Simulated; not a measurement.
Pulling on the N1–H2 bond in NH3 (SMILES N) (multiplicity 1 held, fragments rigid). Energies count from the point at 1.014 Å.
Geometry at that point (charge 0, multiplicity 1):
```tsv
atom	x (Å)	y (Å)	z (Å)
N	0.0004	-0.0009	0.1116
H	-0.5856	-0.7374	-0.2646
H	-0.3489	0.8782	-0.2523
H	0.9319	-0.1345	-0.2646
```

Unrestricted levels (U-) break spin symmetry where that is lower. Active spaces are followed from a long bond inwards. Curves can end on different states.

Cores are frozen in the correlated methods.

Programs: an electronic-structure code with Gaussian orbitals. Each number belongs to the level named beside it.

Task: What is the computed energy at R = 3.243 Å (U-MP2/cc-pVDZ)?

Result: 453 kJ/mol

Task: Give the energy at R = 3.243 Å at the level FIC-MRCISD+Q on CASSCF(2,2)/cc-pVDZ.

Result: 446 kJ/mol

Doubts at one or more of the structures used: a spin-contaminated determinant (U-MP2/cc-pVDZ).
